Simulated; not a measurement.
# One shape, several levels: singlet AlHF+

We compute a comparison of 6 runs (HF/STO-3G, BHLYP/STO-3G, BLYP/STO-3G, wB97M-V/STO-3G, RPA@PBE/STO-3G, CCSD/STO-3G) of singlet AlHF+. 

The results are computed with an electronic-structure code.

60 further runs of the same task are left out: 60 set aside as unsound or not needed.

## 1. The molecule

AlHF+ has 3 atoms, charge +1, and is taken as a singlet. SMILES of the parent species: `[F][AlH]`. Geometry: relaxed at PBE0-D4/def2-TZVP. That shape belongs to the parent species and isn't relaxed for this state.

Bond lengths: F1–Al2 1.656 Å, Al2–H3 1.607 Å. Angles: F1–Al2–H3 115.5°.

## 2. A single-point energy at HF/STO-3G (run 1)

The input, molecule.yaml:

```yaml
crystal:
  periodic: [false, false, false]
  atoms:
    - {symbol: F, position_ang: [0.907100, 0.893200, 0.585600]}
    - {symbol: Al, position_ang: [-0.432500, 0.318000, -0.199500]}
    - {symbol: H, position_ang: [-0.485400, -1.276100, -0.399300]}
basis:
  gaussian: {orbitals: STO-3G}
total_charge: 1
hamiltonian: {xc: hf}
accuracy: high
```

Started as:

```console
$ dft run molecule.yaml --threads 1 --pin off --max-ram 2610MiB --events-out events.jsonl --progress --plain --runs-dir runs
```

Output:

```text
Warning: RAYON_NUM_THREADS=1 ignored (pool sized by the plan → 1); use --threads N
Functional definition: HF
  name "HF"
  exchange = exact_x
  correlation = 0
245 factors; integrals over basis functions are off by at most 3.6e-8 eV
mean field evaluation 1: about -9176.2932 eV, gradient 3.0e1 eV
mean field evaluation 2: about -9176.3032 eV, gradient 3.0e1 eV
mean field evaluation 4: about -9181.7523 eV, gradient 3.1e0 eV
mean field evaluation 8: about -9181.8234 eV, gradient 7.0e-2 eV
mean field -9181.82347278 eV, -337.4257889613 hartree, gradient 2.9e-8 eV, S^2 0.000000; 0 other end points of the search recorded, 0 dependent functions left out
reference -9181.82347278 eV, -337.4257889613 hartree; 11, 11 occupied and 4, 4 virtual orbitals, 245 factors
Total energy: -9181.82347278 eV, -337.4257889613 hartree
```

It took 0.06 s on 1 thread of AMD EPYC 9R14 (Zen 4), shared host.

## 3. A single-point energy at BHLYP/STO-3G (run 2)

molecule.yaml, as its differences from that of step 2:

```diff
@@ -7,5 +7,7 @@
 basis:
-  gaussian: {orbitals: STO-3G}
+  gaussian:
+    orbitals: STO-3G
 total_charge: 1
-hamiltonian: {xc: hf}
+hamiltonian:
+  xc: {name: BHLYP}
 accuracy: high
```

Started as:

```console
$ dft run molecule.yaml --threads 1 --pin off --max-ram 2610MiB --events-out events.jsonl --progress --plain --runs-dir runs
```

Output:

```text
Warning: RAYON_NUM_THREADS=1 ignored (pool sized by the plan → 1); use --threads N
Functional definition: BHLYP
  name "BHLYP"
  parameter a = 0.5
  exchange = (1 - a)*b88_x + a*exact_x
  correlation = lyp_c
245 factors; integrals over basis functions are off by at most 3.6e-8 eV
mean field evaluation 1: about -9197.6790 eV, gradient 3.2e1 eV
mean field evaluation 2: about -9134.2665 eV, gradient 1.6e2 eV
mean field evaluation 4: about -9204.0939 eV, gradient 1.4e0 eV
mean field evaluation 8: about -9204.0979 eV, gradient 9.9e-2 eV
mean field evaluation 16: about -9204.0979 eV, gradient 1.6e-7 eV
mean field -9204.09788812 eV, -338.2443586267 hartree, gradient 1.6e-8 eV, S^2 0.000000; 0 other end points of the search recorded, 0 dependent functions left out
reference -9204.09790293 eV, -338.2443591710 hartree; 11, 11 occupied and 4, 4 virtual orbitals, 245 factors
Total energy: -9204.09790293 eV, -338.2443591710 hartree
```

It took 0.36 s on 1 thread of AMD EPYC 9R14 (Zen 4), shared host.

## 4. The energy at BLYP/STO-3G (run 3)

molecule.yaml, as its differences from that of step 3:

```diff
@@ -10,4 +10,4 @@
 total_charge: 1
+accuracy: high
 hamiltonian:
-  xc: {name: BHLYP}
-accuracy: high
+  xc: {name: BLYP}
```

Started as:

```console
$ dft run molecule.yaml --threads 1 --pin off --max-ram 2610MiB --events-out events.jsonl --progress --plain --runs-dir runs
```

Output:

```text
Warning: RAYON_NUM_THREADS=1 ignored (pool sized by the plan → 1); use --threads N
Functional definition: BLYP
  name "BLYP"
  parameter beta = 0.0042
  parameter a = 0.04918
  parameter b = 0.132
  parameter c = 0.2533
  parameter d = 0.349
  exchange = b88_x(beta = beta)
  correlation = lyp_c(a = a, b = b, c = c, d = d)
245 factors; integrals over basis functions are off by at most 3.6e-8 eV
mean field evaluation 1: about -9194.8885 eV, gradient 3.8e1 eV
mean field evaluation 2: about -9010.3234 eV, gradient 1.9e2 eV
mean field evaluation 4: about -9203.0297 eV, gradient 1.3e1 eV
mean field evaluation 8: about -9203.7150 eV, gradient 9.1e-2 eV
mean field evaluation 16: about -9203.6854 eV, gradient 1.7e-5 eV
mean field -9203.68541056 eV, -338.2292003560 hartree, gradient 1.1e-8 eV, S^2 0.000000; 0 other end points of the search recorded, 0 dependent functions left out
reference -9203.68544019 eV, -338.2292014450 hartree; 11, 11 occupied and 4, 4 virtual orbitals, 245 factors
Total energy: -9203.68544019 eV, -338.2292014450 hartree
```

It took 0.4 s on 1 thread of AMD EPYC 9R14 (Zen 4), shared host.

Runs 4 to 5 aren't shown in full; the table further down has their settings and results.

## 5. The energy at CCSD/STO-3G (run 6)

The input, in.yaml:

```yaml
basis:
  gaussian: {orbitals: STO-3G}
crystal:
  periodic: [false, false, false]
  atoms:
    - symbol: F
      position_ang: [0.907100, 0.893200, 0.585600]
    - symbol: Al
      position_ang: [-0.432500, 0.318000, -0.199500]
    - symbol: H
      position_ang: [-0.485400, -1.276100, -0.399300]
correlation: {method: ccsd, frozen_orbitals: {Al: 5, F: 1, H: 0}}
accuracy: high
total_charge: 1
scf: {omitted_lower_state_checks: [cluster_reference, increment]}
```

Started as:

```console
$ dft run in.yaml --threads 1 --pin off --max-ram 2610MiB --events-out events.jsonl --progress --plain --runs-dir runs
```

Output:

```text
Warning: RAYON_NUM_THREADS=1 ignored (pool sized by the plan → 1); use --threads N
Functional definition: HF
  name "HF"
  exchange = exact_x
  correlation = 0
these checks for a lower state are left out or cut short: cluster_reference, increment
245 factors; integrals over basis functions are off by at most 3.6e-8 eV
mean field evaluation 1: about -9176.2932 eV, gradient 3.0e1 eV
mean field evaluation 2: about -9176.3032 eV, gradient 3.0e1 eV
mean field evaluation 4: about -9181.7523 eV, gradient 3.1e0 eV
mean field evaluation 8: about -9181.8234 eV, gradient 7.0e-2 eV
mean field -9181.82347278 eV, -337.4257889613 hartree, gradient 2.9e-8 eV, S^2 0.000000; 0 other end points of the search recorded, 0 dependent functions left out
6 core orbitals not correlated: weight in the atoms' cores, before any rotation towards them, 1.000 or more for the frozen orbitals, at most 0.000 for the correlated occupied ones
reference -9181.82347278 eV, -337.4257889613 hartree; 5, 5 occupied and 4, 4 virtual orbitals, 245 factors
second order -1.65109841 eV of doubles, -0.00000000 eV of singles
cycle   1  -1.75552210 eV  change   -1.0e-1 eV  update   1.3e-1
cycle   2  -2.03287457 eV  change   -2.8e-1 eV  update   5.3e-2
cycle   3  -2.13288634 eV  change   -1.0e-1 eV  update   3.6e-2
cycle   4  -2.13664103 eV  change   -3.8e-3 eV  update   8.5e-3
cycle   5  -2.13736637 eV  change   -7.3e-4 eV  update   5.8e-3
cycle   6  -2.14104949 eV  change   -3.7e-3 eV  update   3.0e-3
cycle   7  -2.14008069 eV  change    9.7e-4 eV  update   1.1e-3
cycle   8  -2.13923699 eV  change    8.4e-4 eV  update   4.5e-4
cycle   9  -2.13948199 eV  change   -2.4e-4 eV  update   1.9e-4
cycle  10  -2.13959948 eV  change   -1.2e-4 eV  update   7.7e-5
cycle  11  -2.13957504 eV  change    2.4e-5 eV  update   2.6e-5
cycle  12  -2.13956789 eV  change    7.1e-6 eV  update   9.6e-6
cycle  13  -2.13956123 eV  change    6.7e-6 eV  update   4.8e-6
cycle  14  -2.13956237 eV  change   -1.1e-6 eV  update   2.3e-6
cycle  15  -2.13956359 eV  change   -1.2e-6 eV  update   7.0e-7
cycle  16  -2.13956363 eV  change   -4.0e-8 eV  update   3.5e-7
cycle  17  -2.13956365 eV  change   -2.5e-8 eV  update   1.4e-7
cycle  18  -2.13956369 eV  change   -3.7e-8 eV  update   6.0e-8
cycle  19  -2.13956368 eV  change    2.9e-9 eV  update   2.9e-8
cycle  20  -2.13956330 eV  change    3.9e-7 eV  update   1.1e-7
cycle  21  -2.13956332 eV  change   -2.5e-8 eV  update   5.2e-8
cycle  22  -2.13956328 eV  change    3.7e-8 eV  update   2.3e-8
cycle  23  -2.13956328 eV  change    2.9e-9 eV  update   7.8e-9
cycle  24  -2.13956328 eV  change    3.5e-9 eV  update   3.2e-9
cycle  25  -2.13956328 eV  change   5.2e-10 eV  update   1.2e-9
Total energy: -9183.96303606 eV, -337.5044164614 hartree
Checks for a lower state left out: cluster_reference, increment
```

Run time: 0.12 s. Hardware: 1 thread of AMD EPYC 9R14 (Zen 4), shared host.

## 6. All runs side by side

| run | level | frozen core orbitals | energy (Eh) | wall time |
| --- | --- | --- | --- | --- |
| 1 | HF/STO-3G | – | -337.425789 | 0.06 s |
| 2 | BHLYP/STO-3G | – | -338.244359 | 0.36 s |
| 3 | BLYP/STO-3G | – | -338.229201 | 0.4 s |
| 4 | wB97M-V/STO-3G | – | -338.300849 | 4.2 s |
| 5 | RPA@PBE/STO-3G | 6 | -337.555590 | 0.56 s |
| 6 | CCSD/STO-3G | 6 | -337.504416 | 0.12 s |

## 7. Results

```
                                          quantity          value
                               run 6: total energy  -337.50442 Eh
run 6: correlation energy (6 core orbitals frozen)      -78.6 mEh
                              run 6: T1 diagnostic          0.038
```

In words: Totals of different functionals can't be ranked against each other. In run 6 the T1 diagnostic is large, so a single reference may not serve. In runs 1, 2, 3, 4, 5, 6 the basis is minimal, so the values are rough. All runs together took 5.7 s, the longest 4.2 s.
